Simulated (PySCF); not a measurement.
PySCF job for silicon monoxide (OSi), SMILES O=[Si] (connectivity only; charge and spin as stated), neutral, multiplicity 1, CAM-B3LYP/def2-TZVPD. The structure is a stationary point at B3LYP-D3(BJ)/def2-TZVPD.

```python
import numpy as np
from pyscf import gto, scf, dft, lo
from pyscf.data import radii
from pyscf.prop.polarizability import rks as pol

mol = gto.M(
    atom='''
    Si    0.00000000    0.00000000   -0.55029168
    O     0.00000000    0.00000000    0.96301045
    ''',
    basis='def2-TZVPD',
    charge=0,
    spin=0,
    symmetry=True,
    symmetry_subgroup='C2v',
    max_memory=1600,
    verbose=4,
)
mf = dft.RKS(mol, xc='cam-b3lyp').density_fit(auxbasis='def2-universal-jkfit')
mf.grids.level = 3
mf.conv_tol = 1e-10
mf.max_cycle = 100
mf.kernel()
mf.analyze()

# [left out here: the lines that compute and print the populations, bond orders and multipoles]
```

Output:

```
PySCF version 2.14.0

[INPUT] verbose = 4
[INPUT] num. atoms = 2
[INPUT] num. electrons = 22
[INPUT] charge = 0
[INPUT] spin (= nelec alpha-beta = 2S) = 0
[INPUT] symmetry True subgroup C2v
[INPUT] Mole.unit = angstrom
[INPUT] Symbol           X                Y                Z      unit          X                Y                Z       unit  Magmom
[INPUT]  1 Si     0.000000000000   0.000000000000  -0.550291680000 AA    0.000000000000   0.000000000000  -1.039900563827 Bohr   0.0
[INPUT]  2 O      0.000000000000   0.000000000000   0.963010450000 AA    0.000000000000   0.000000000000   1.819826005594 Bohr   0.0

nuclear repulsion = 39.1645834946654
point group symmetry = Coov, use subgroup C2v
symmetry origin: [0.00000000e+00 0.00000000e+00 6.87173139e-09]
symmetry axis x: [1. 0. 0.]
symmetry axis y: [0. 1. 0.]
symmetry axis z: [0. 0. 1.]
num. orbitals of irrep A1 = 37
num. orbitals of irrep A2 = 8
num. orbitals of irrep B1 = 19
num. orbitals of irrep B2 = 19
number of shells = 29
number of NR pGTOs = 124
number of NR cGTOs = 83
basis = def2-TZVPD
ecp = {}


[settings echo left out]
init E= -364.665039634665
HOMO (A1) = -0.340860194136646  LUMO (B2) = -0.0725127761013225  gap/eV = 7.30211
cycle= 1 E= -364.518137845933  delta_E= 0.147  |g|= 1.04  |ddm|= 1.18
HOMO (A1) = -0.14174488810005  LUMO (B1) = -0.00606462257717677  gap/eV = 3.69205
cycle= 2 E= -362.937216738989  delta_E= 1.58  |g|= 2.73  |ddm|= 1.94
HOMO (A1) = -0.374113443501003  LUMO (B1) = -0.0461206923836013  gap/eV = 8.92514
cycle= 3 E= -364.748024530221  delta_E= -1.81  |g|= 0.0871  |ddm|= 1.51
HOMO (A1) = -0.375070508052048  LUMO (B1) = -0.0388495131530204  gap/eV = 9.14904
cycle= 4 E= -364.750761981858  delta_E= -0.00274  |g|= 0.0295  |ddm|= 0.135
HOMO (A1) = -0.375933264754593  LUMO (B2) = -0.0362545457397614  gap/eV = 9.24313
cycle= 5 E= -364.750938760372  delta_E= -0.000177  |g|= 0.00852  |ddm|= 0.0232
HOMO (A1) = -0.376064774896228  LUMO (B2) = -0.0358615145818657  gap/eV = 9.25740
cycle= 6 E= -364.750955233408  delta_E= -1.65e-05  |g|= 0.00152  |ddm|= 0.00824
HOMO (A1) = -0.376246221642333  LUMO (B1) = -0.0359830735414635  gap/eV = 9.25903
cycle= 7 E= -364.750955765504  delta_E= -5.32e-07  |g|= 0.000204  |ddm|= 0.00125
HOMO (A1) = -0.376231965864335  LUMO (B2) = -0.0359741515834635  gap/eV = 9.25889
cycle= 8 E= -364.750955777893  delta_E= -1.24e-08  |g|= 3.25e-05  |ddm|= 0.000303
HOMO (A1) = -0.376231699096564  LUMO (B1) = -0.0359752194824505  gap/eV = 9.25885
cycle= 9 E= -364.750955778176  delta_E= -2.83e-10  |g|= 2.28e-05  |ddm|= 6.54e-05
HOMO (A1) = -0.376230865119751  LUMO (B1) = -0.0359759646491344  gap/eV = 9.25881
cycle= 10 E= -364.750955778291  delta_E= -1.15e-10  |g|= 9.69e-07  |ddm|= 3.05e-05
HOMO (A1) = -0.376230577092258  LUMO (B1) = -0.0359758027628079  gap/eV = 9.25880
cycle= 11 E= -364.750955778291  delta_E= -5.12e-13  |g|= 1.31e-07  |ddm|= 2.93e-06
HOMO (A1) = -0.376230595690636  LUMO (B2) = -0.0359758249937636  gap/eV = 9.25880
Extra cycle  E= -364.75095577829  delta_E= 9.66e-13  |g|= 4.89e-08  |ddm|= 3.97e-07
converged SCF energy = -364.75095577829
**** SCF Summaries ****
Total Energy =                        -364.750955778290404
Nuclear Repulsion Energy =              39.164583494665408
One-electron Energy =                 -582.979207903556926
Two-electron Energy =                  179.063668630601143
Two-electron Coulomb Energy =          208.507389428252878
DFT Exchange-Correlation Energy =      -29.443720797651732
HOMO-LUMO gap [eV] =                     9.258803910579179
Wave-function symmetry = A1
occupancy for each irrep:     A1   A2   B1   B2
                               7    0    2    2
**** MO energy ****
MO #1 (A1 #1), energy= -66.2242094978352 occ= 2
MO #2 (A1 #2), energy= -19.1851532160809 occ= 2
MO #3 (A1 #3), energy= -5.38600503780143 occ= 2
MO #4 (B1 #1), energy= -3.74587435410967 occ= 2
MO #5 (B2 #1), energy= -3.74587435410967 occ= 2
MO #6 (A1 #4), energy= -3.73872060065483 occ= 2
MO #7 (A1 #5), energy= -1.02053757306149 occ= 2
MO #8 (A1 #6), energy= -0.508325092132871 occ= 2
MO #9 (B1 #2), energy= -0.400406839883705 occ= 2
MO #10 (B2 #2), energy= -0.400406839883706 occ= 2
MO #11 (A1 #7), energy= -0.376230595690636 occ= 2
MO #12 (B1 #3), energy= -0.0359758249937636 occ= 0
MO #13 (B2 #3), energy= -0.0359758249937636 occ= 0
MO #14 (A1 #8), energy= 0.0374144368573741 occ= 0
MO #15 (A1 #9), energy= 0.0474143614762938 occ= 0
MO #16 (A1 #10), energy= 0.110779949170994 occ= 0
MO #17 (A1 #11), energy= 0.111545355663525 occ= 0
MO #18 (A2 #1), energy= 0.111545359926499 occ= 0
MO #19 (B1 #4), energy= 0.115644714073106 occ= 0
MO #20 (B2 #4), energy= 0.115644714073109 occ= 0
MO #21 (B1 #5), energy= 0.150421997993094 occ= 0
MO #22 (B2 #5), energy= 0.15042199799309 occ= 0
MO #23 (A1 #12), energy= 0.194647762695112 occ= 0
MO #24 (A1 #13), energy= 0.266844081067596 occ= 0
MO #25 (B1 #6), energy= 0.30629657362646 occ= 0
MO #26 (B2 #6), energy= 0.306296573626462 occ= 0
MO #27 (A1 #14), energy= 0.319414965496763 occ= 0
MO #28 (A1 #15), energy= 0.35166870263128 occ= 0
MO #29 (A2 #2), energy= 0.351668727273848 occ= 0
MO #30 (A1 #16), energy= 0.422427154654535 occ= 0
MO #31 (B1 #7), energy= 0.430377538207753 occ= 0
MO #32 (B2 #7), energy= 0.430377538207752 occ= 0
MO #33 (A1 #17), energy= 0.481034665284419 occ= 0
MO #34 (A2 #3), energy= 0.48103466700521 occ= 0
MO #35 (B1 #8), energy= 0.569935301450703 occ= 0
MO #36 (B2 #8), energy= 0.569935301450705 occ= 0
MO #37 (A1 #18), energy= 0.658273702352321 occ= 0
MO #38 (A1 #19), energy= 0.682533472400365 occ= 0
MO #39 (B1 #9), energy= 0.795227765753908 occ= 0
MO #40 (B2 #9), energy= 0.795227765753944 occ= 0
MO #41 (A1 #20), energy= 0.87245829600738 occ= 0
MO #42 (A1 #21), energy= 0.999602261597815 occ= 0
MO #43 (B1 #10), energy= 1.0503572262998 occ= 0
MO #44 (B2 #10), energy= 1.0503572262998 occ= 0
MO #45 (B1 #11), energy= 1.07436284413025 occ= 0
MO #46 (B2 #11), energy= 1.07436284413025 occ= 0
MO #47 (A2 #4), energy= 1.0819995836773 occ= 0
MO #48 (A1 #22), energy= 1.08199993052435 occ= 0
MO #49 (A2 #5), energy= 1.15957319281879 occ= 0
MO #50 (A1 #23), energy= 1.15957334786511 occ= 0
MO #51 (A1 #24), energy= 1.19187151523584 occ= 0
MO #52 (B1 #12), energy= 1.2523900853525 occ= 0
MO #53 (B2 #12), energy= 1.2523900853525 occ= 0
MO #54 (A1 #25), energy= 1.48103864702991 occ= 0
MO #55 (B1 #13), energy= 1.52411697540473 occ= 0
MO #56 (B2 #13), energy= 1.52411697540475 occ= 0
MO #57 (A1 #26), energy= 1.67819332224572 occ= 0
MO #58 (A1 #27), energy= 1.84046711764621 occ= 0
MO #59 (A2 #6), energy= 1.84046720521224 occ= 0
MO #60 (B1 #14), energy= 2.17596657626069 occ= 0
MO #61 (B2 #14), energy= 2.1759665762607 occ= 0
MO #62 (A1 #28), energy= 2.39237398979964 occ= 0
MO #63 (B1 #15), energy= 2.85914944413828 occ= 0
MO #64 (B2 #15), energy= 2.85914944413828 occ= 0
MO #65 (A1 #29), energy= 3.10610320259276 occ= 0
MO #66 (A1 #30), energy= 3.79484745080882 occ= 0
MO #67 (B1 #16), energy= 5.22764875021007 occ= 0
MO #68 (B2 #16), energy= 5.22764875021006 occ= 0
MO #69 (A2 #7), energy= 5.28832668161594 occ= 0
MO #70 (A1 #31), energy= 5.28832688285778 occ= 0
MO #71 (B1 #17), energy= 5.37045975155067 occ= 0
MO #72 (B2 #17), energy= 5.37045975155066 occ= 0
MO #73 (A1 #32), energy= 5.52191434032648 occ= 0
MO #74 (B1 #18), energy= 6.17563576202667 occ= 0
MO #75 (B2 #18), energy= 6.17563576202662 occ= 0
MO #76 (A1 #33), energy= 6.47552140504035 occ= 0
MO #77 (A2 #8), energy= 6.4755387959456 occ= 0
MO #78 (A1 #34), energy= 6.56718903477583 occ= 0
MO #79 (B1 #19), energy= 6.70148194102026 occ= 0
MO #80 (B2 #19), energy= 6.70148194102027 occ= 0
MO #81 (A1 #35), energy= 7.00705497637549 occ= 0
MO #82 (A1 #36), energy= 10.813628436964 occ= 0
MO #83 (A1 #37), energy= 43.5927556818051 occ= 0
 ** Mulliken pop on meta-lowdin orthogonal AOs  **
 ** Mulliken pop  **
pop of  0 Si 1s           1.99999
pop of  0 Si 2s           1.99962
pop of  0 Si 3s           1.73790
pop of  0 Si 4s           0.01569
pop of  0 Si 5s           0.00076
pop of  0 Si 6s           0.00016
pop of  0 Si 2px          1.99978
pop of  0 Si 2py          1.99978
pop of  0 Si 2pz          1.99986
pop of  0 Si 3px          0.38714
pop of  0 Si 3py          0.38714
pop of  0 Si 3pz          0.70558
pop of  0 Si 4px          0.00298
pop of  0 Si 4py          0.00298
pop of  0 Si 4pz          0.00883
pop of  0 Si 5px          0.00022
pop of  0 Si 5py          0.00022
pop of  0 Si 5pz          0.00270
pop of  0 Si 6px          0.00003
pop of  0 Si 6py          0.00003
pop of  0 Si 6pz          0.00043
pop of  0 Si 3dxy         0.00000
pop of  0 Si 3dyz         0.01606
pop of  0 Si 3dz^2        0.00514
pop of  0 Si 3dxz         0.01606
pop of  0 Si 3dx2-y2      0.00000
pop of  0 Si 4dxy         0.00000
pop of  0 Si 4dyz         0.00064
pop of  0 Si 4dz^2        0.00109
pop of  0 Si 4dxz         0.00064
pop of  0 Si 4dx2-y2      0.00000
pop of  0 Si 5dxy         0.00000
pop of  0 Si 5dyz         0.00043
pop of  0 Si 5dz^2        0.00081
pop of  0 Si 5dxz         0.00043
pop of  0 Si 5dx2-y2      0.00000
pop of  0 Si 4f-3         0.00000
pop of  0 Si 4f-2         0.00000
pop of  0 Si 4f-1         0.00032
pop of  0 Si 4f+0         0.00019
pop of  0 Si 4f+1         0.00032
pop of  0 Si 4f+2         0.00000
pop of  0 Si 4f+3         0.00000
pop of  1 O 1s            1.99995
pop of  1 O 2s            1.74597
pop of  1 O 3s            0.00494
pop of  1 O 4s            0.00412
pop of  1 O 5s            0.00210
pop of  1 O 6s            0.00038
pop of  1 O 2px           1.58379
pop of  1 O 2py           1.58379
pop of  1 O 2pz           1.74679
pop of  1 O 3px           0.00083
pop of  1 O 3py           0.00083
pop of  1 O 3pz           0.00143
pop of  1 O 4px           0.00076
pop of  1 O 4py           0.00076
pop of  1 O 4pz           0.00172
pop of  1 O 5px           0.00101
pop of  1 O 5py           0.00101
pop of  1 O 5pz           0.00055
pop of  1 O 3dxy          0.00000
pop of  1 O 3dyz          0.00499
pop of  1 O 3dz^2         0.01065
pop of  1 O 3dxz          0.00499
pop of  1 O 3dx2-y2       0.00000
pop of  1 O 4dxy          0.00000
pop of  1 O 4dyz          0.00065
pop of  1 O 4dz^2         0.00203
pop of  1 O 4dxz          0.00065
pop of  1 O 4dx2-y2       0.00000
pop of  1 O 5dxy          0.00000
pop of  1 O 5dyz          0.00016
pop of  1 O 5dz^2         0.00008
pop of  1 O 5dxz          0.00016
pop of  1 O 5dx2-y2       0.00000
pop of  1 O 4f-3          0.00000
pop of  1 O 4f-2          0.00000
pop of  1 O 4f-1          0.00022
pop of  1 O 4f+0          0.00054
pop of  1 O 4f+1          0.00022
pop of  1 O 4f+2          0.00000
pop of  1 O 4f+3          0.00000
 [note: PySCF takes these on meta-Lowdin orbitals]
 ** Mulliken atomic charges  **
charge of    0Si =      0.70607
charge of    1O =     -0.70607
Dipole moment(X, Y, Z, Debye):  0.00000,  0.00000, -3.33263
Mulliken charges [ 0.3494 -0.3494] spin [0. 0.]
lowdin charges [ 0.6412 -0.6412] spin [0. 0.]
meta_lowdin charges [ 0.7061 -0.7061] spin [0. 0.]
IAO charges [ 0.7479 -0.7479] spin [0. 0.]
bond order Si1-O2: Mayer 2.127, Wiberg (Lowdin) 3.374
dipole / D [ 0.      0.     -3.3326] traceless quadrupole (Buckingham) / D A [[ 2.1046  0.      0.    ]
 [ 0.      2.1046  0.    ]
 [ 0.      0.     -4.2093]]
ESP charges [ 0.4874 -0.4874]
Isotropic polarizability 29.3895473694
Polarizability anisotropy 6.14911010511
```

The calculation finished and met its thresholds.

Cost: roughly 3 core-seconds.
